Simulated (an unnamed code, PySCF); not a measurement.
Molecule: C₃H₂O, charge 0, multiplicity 1. SMILES: O=c1cc1
Coordinates optimised at B3LYP-D3(BJ)/def2-TZVP (unnamed code):
```
C
C 1 1.3395
H 2 1.0813 1 144.06
H 1 1.0813 2 144.06 3 0.00
C 1 1.4272 4 153.93 2 -180.00
O 5 1.2000 1 152.01 4 0.00
```
Charge 0, spin multiplicity 1.


Quantity: enthalpy of formation at 298 K (from the atomisation energy, B3LYP-D3(BJ)/def2-TZVP harmonic zero-point and thermal terms from PySCF, and the atoms' enthalpies of formation in the G2/97 table; no spin-orbit terms, and no core term in the frozen-core levels), in kcal/mol. Correlated levels leave the core frozen unless marked. Open shells are spin-unrestricted. Spin-orbit coupling is left out. Non-relativistic. The coupled-cluster limit lacks core correlation, which all-electron functionals hold. Basis-set limits of correlation are two-point, X^-3; Hartree-Fock from the larger set. [CCSD(T)-MP2]/basis is that difference in the basis named.

```tsv
level	program	enthalpy of formation at 298 K (kcal/mol)	minus last row
HF/aug-cc-pVQZ	unnamed code	243.7	203.2
revPBE-D3(BJ)/def2-TZVPD	unnamed code + dftd3	24.7	-15.8
TPSSh-D4/def2-TZVPD	PySCF + dftd4	36.2	-4.3
r2SCAN0-D4/def2-TZVPD	unnamed code + dftd4	48.7	8.2
LC-wPBE/def2-TZVPD	unnamed code	30.8	-9.7
B2GP-PLYP/def2-TZVPD	unnamed code	44.8	4.3
PBE-QIDH/def2-TZVPD	unnamed code	37.2	-3.3
RI-MP2/cc-pVQZ	unnamed code	21.9	-18.6
CCSD(T)/aug-cc-pVTZ	unnamed code	57.3	16.8
RI-MP2/CBS(aug-cc-pVTZ,aug-cc-pVQZ)+[CCSD(T)-MP2]/aug-cc-pVTZ	unnamed code	40.5	0.0
```
